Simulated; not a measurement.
The input, for the program:

```yaml
crystal:
  periodic: [false, false, false]
  atoms:
    - {symbol: Mg, position_ang: [0.000000, 0.000000, 0.000000]}
    - {symbol: Mg, position_ang: [0.000000, 0.000000, 3.042000]}
basis:
  gaussian: {orbitals: cc-pVQZ, occupation: {up: {"Ag": 4, "B1u": 4, "B2g": 1, "B2u": 1, "B3g": 1, "B3u": 1}, down: {"Ag": 4, "B1u": 3, "B2g": 1, "B2u": 1, "B3g": 1, "B3u": 1}}}
total_charge: 1
magnetization: {spin_polarized: false, initial_magnetization: 1}
correlation: {method: fci, electrons: outside_noble_gas}
```

```sh
$ dft run in.yaml --threads 1 --pin off --events-out ev --progress --plain --max-ram 2393MiB
```

The program prints:

```
1215 factors; integrals over basis functions are off by at most 1.5e-7 eV
mean field evaluation 1: about -10857.7383 eV, gradient 2.9e0 eV
mean field evaluation 2: about -10857.8321 eV, gradient 9.5e-2 eV
mean field evaluation 4: about -10857.8327 eV, gradient 2.6e-4 eV
mean field -10857.83266801 eV, -399.0179908461 hartree, gradient 1.8e-6 eV, S^2 0.750000; 0 other end points of the search recorded, 0 dependent functions left out
mean field evaluation 8: about -10857.7938 eV, gradient 2.7e0 eV
mean field evaluation 16: about -10858.1261 eV, gradient 1.7e-4 eV
10 core orbitals not correlated: weight in the atoms' cores, before any rotation towards them, 1.000 or more for the frozen orbitals, at most 0.000 for the correlated occupied ones
reference -10857.83266801 eV, -399.0179908461 hartree; 2, 1 occupied and 106, 107 virtual orbitals, 1215 factors
Error: with vectors over 80346 determinants and the model space of their search the run needs 2.45 GiB of the host's memory, and 2.33 GiB are given
refused for memory
```

The run gave no result to rely on (out of memory).

Ran on 1 thread of Intel Xeon, shared host: 4.8 s wall, 0.58 GiB peak host memory.
